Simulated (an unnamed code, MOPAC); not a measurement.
One group Y is varied and pulled off as a radical: football cage [(HSn)11(YSn)O14(OH)6]2+, six-coordinate site. Gas-phase values, no solvent. Each species was relaxed from one start; no search for lower structures was made at this level. In the def2 sets, heavy atoms carry core potentials. Strings in code marks are SMILES.

Quantity: electronic energy of homolysis of the metal–ligand bond (relaxed doublet parts, no counterpoise, zero-point or spin–orbit term), in eV. Semi-empirical values (MOPAC) are differences of heats of formation. In def2-SVP and cc-pVDZ the basis set superposition error makes bonds too strong.

Level 1: PBE-D3(BJ)/def2-SVP (unnamed code)
Level 2: PBE0-D3(BJ)/def2-SVP // PBE-D3(BJ)/def2-SVP (unnamed code)
Level 3: AM1 // PBE-D3(BJ)/def2-SVP (MOPAC)
Level 4: PM6 // PBE-D3(BJ)/def2-SVP (MOPAC)

| species | level 1 | level 2 | level 3 | level 4 |
|---|---|---|---|---|
| n-butyl: football cage [(HSn)11(n-butylSn)O14(OH)6]2+, six-coordinate site | 3.00 | 3.10 | 1.47 | 1.51 |
| trifluoromethyl: football cage [(HSn)11(trifluoromethylSn)O14(OH)6]2+, six-coordinate site | 2.65 | 2.75 | 0.85 | 1.80 |
| vinyl: football cage [(HSn)11(vinylSn)O14(OH)6]2+, six-coordinate site | 3.29 | 3.45 | 2.50 | 2.07 |
| isopropyl: football cage [(HSn)11(isopropylSn)O14(OH)6]2+, six-coordinate site | 2.84 | 2.93 | 1.05 | 1.29 |
| methyl: football cage [(HSn)11(methylSn)O14(OH)6]2+, six-coordinate site | 3.08 | 3.21 | 2.14 | 1.88 |
